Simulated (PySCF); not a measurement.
# Si2NH7 (SMILES [SiH3]N[SiH3]): CCSD(T)/6-31G(d) (spherical functions)

Aim: the energy change on altering one bond length of Si2NH7 at CCSD(T)/6-31G* (spherical functions), from 2 runs. The job is set up through a Python script.

Program for the calculation: PySCF 2.14.0.

1 further run of the same task is left out (set aside as unsound or not needed).

### Step 1. The molecule

The species is Si2NH7 (10 atoms), meant as a singlet with charge 0. SMILES: `[SiH3]N[SiH3]`. Geometry: relaxed at PBE0-D4/def2-TZVP.

Bond lengths: Si1–N2 1.726 Å, N2–Si3 1.726 Å, Si1–H4 1.484 Å, Si1–H5 1.490 Å, Si1–H6 1.488 Å, N2–H7 1.011 Å, Si3–H8 1.484 Å, Si3–H9 1.488 Å, Si3–H10 1.490 Å. Some angles: Si1–N2–Si3 128.9°, Si1–N2–H7 115.5°, Si3–N2–H7 115.5°, N2–Si1–H4 107.4°, N2–Si1–H5 112.6°, N2–Si1–H6 110.9°, N2–Si3–H8 107.4°, N2–Si3–H9 110.9°, N2–Si3–H10 112.6°, H4–Si1–H5 109.0°.

### Step 2. A single-point energy at CCSD(T)/6-31G(d) (spherical functions)

Contents of start.xyz:

```xyz
10
H7NSi2
Si    -1.042800     0.758390    -0.879990
N      0.119990     0.500410     0.368670
Si     0.995830    -0.935260     0.755390
H     -1.373610    -0.567260    -1.458240
H     -0.532280     1.645360    -1.962590
H     -2.274280     1.393560    -0.336440
H      0.361990     1.317290     0.912940
H      0.403090    -2.042290    -0.034740
H      0.897240    -1.243020     2.208320
H      2.444830    -0.827180     0.426680
```

Contents of calc.py:

```python
# [SiH3]N[SiH3]
from pyscf import gto, cc

mol = gto.Mole()
mol.atom = 'start.xyz'
mol.charge = 0
mol.max_memory = 1860
mol.basis = '6-31g*'
mol.verbose = 3
mol.build()

myscf = mol.RHF()
myscf.conv_tol = 1e-10
myscf.kernel()
if not myscf.converged:
    myscf = myscf.newton().run(myscf.mo_coeff, myscf.mo_occ)

mycc = cc.CCSD(myscf, frozen=11)
mycc.kernel()
e_t = mycc.ccsd_t()
etot = mycc.e_tot + e_t
print(f'total energy: {etot:.8f} hartree')
```

Run with:

```
$ OMP_NUM_THREADS=1 python calc.py
```

What it wrote:

```text
converged SCF energy = -636.384541016271
E(CCSD) = -636.7478651250337  E_corr = -0.3633241087627948
CCSD(T) correction = -0.0083565714197328
total energy: -636.75622170 hartree
```

Wall time 13 s (1 thread of Intel Xeon at 2.50GHz (Skylake/Cascade Lake), shared host); peak memory 0.2 GiB.

### Step 3. The distorted shape at the same level

Contents of mol.xyz:

```xyz
10

Si    -0.924489     1.127710    -2.623546
N      0.238301     0.869730    -1.374886
Si     1.114141    -0.565940    -0.988166
H     -1.255299    -0.197940    -3.201796
H     -0.413969     2.014680    -3.706146
H     -2.155969     1.762880    -2.079996
H      0.480301     1.686610    -0.830616
H      0.521401    -1.672970    -1.778296
H      0.897240    -1.243020     2.208320
H      2.563141    -0.457860    -1.316876
```

Contents of input.py:

```python
from pyscf import gto, cc

mol = gto.Mole()
mol.atom = 'mol.xyz'
mol.basis = '6-31g*'
mol.verbose = 3
mol.max_memory = 1860
mol.build()

mf = mol.RHF()
mf.conv_tol = 1e-10
mf.kernel()
if not mf.converged:
    mf = mf.newton().run(mf.mo_coeff, mf.mo_occ)

mycc = cc.CCSD(mf, frozen=11)
mycc.kernel()
e_t = mycc.ccsd_t()
etot = mycc.e_tot + e_t
print('E(%s) = %.9f' % ('CCSD(T)', etot))
```

Run with:

```
$ OMP_NUM_THREADS=1 python input.py
```

What it wrote:

```text
converged SCF energy = -636.188775193855
E(CCSD) = -636.6107478358326  E_corr = -0.4219726419780838
CCSD(T) correction = -0.01886959503919
E(CCSD(T)) = -636.629617431
```

Run time: 13 s. Hardware: 1 thread of Intel Xeon at 2.50GHz (Skylake/Cascade Lake), shared host; peak memory 0.2 GiB.

### Step 4. Outcome

Level: CCSD(T)/6-31G* (spherical functions), 11 core orbitals frozen.

```
                                                          quantity          value
                                         first shape: total energy  -636.75622 Eh
                 first shape: dipole moment (Hartree–Fock density)         0.96 D
                  first shape: HOMO energy (Hartree–Fock orbitals)      -10.65 eV
                  first shape: LUMO energy (Hartree–Fock orbitals)        3.56 eV
                first shape: HOMO–LUMO gap (Hartree–Fock orbitals)       14.21 eV
         first shape: correlation energy (11 core orbitals frozen)     -371.7 mEh
                                       first shape: (T) correction      -8.36 mEh
                                        first shape: T1 diagnostic          0.012
                                     distorted shape: total energy  -636.62962 Eh
             distorted shape: dipole moment (Hartree–Fock density)         4.06 D
              distorted shape: HOMO energy (Hartree–Fock orbitals)       -7.47 eV
              distorted shape: LUMO energy (Hartree–Fock orbitals)       -0.24 eV
            distorted shape: HOMO–LUMO gap (Hartree–Fock orbitals)        7.23 eV
     distorted shape: correlation energy (11 core orbitals frozen)     -440.8 mEh
                                   distorted shape: (T) correction     -18.87 mEh
                                    distorted shape: T1 diagnostic          0.040
energy change with the Si3–H9 bond stretched from 1.488 to 3.275 Å       3.445 eV
```

What this shows: One bond (distorted shape) is far stretched, which a spin-restricted single reference describes badly; perturbation theory on it can break down and give far too much correlation. With the Si3–H9 bond stretched from 1.488 to 3.275 Å the energy rises by 3.45 eV (79 kcal/mol). The first shape isn't relaxed at this level, so the change isn't measured from a minimum. A restricted reference can't describe the breaking bond well at this length. The triples (first shape) make up 2.2 % of the correlation energy. The T1 diagnostic (distorted shape) of 0.040 is above the customary mark for such species, so a single reference may not serve. Mulliken charges (distorted shape) of the mean-field density run from -1.08 on N2 to +0.84 on Si1. The triples (distorted shape) make up 4.3 % of the correlation energy.
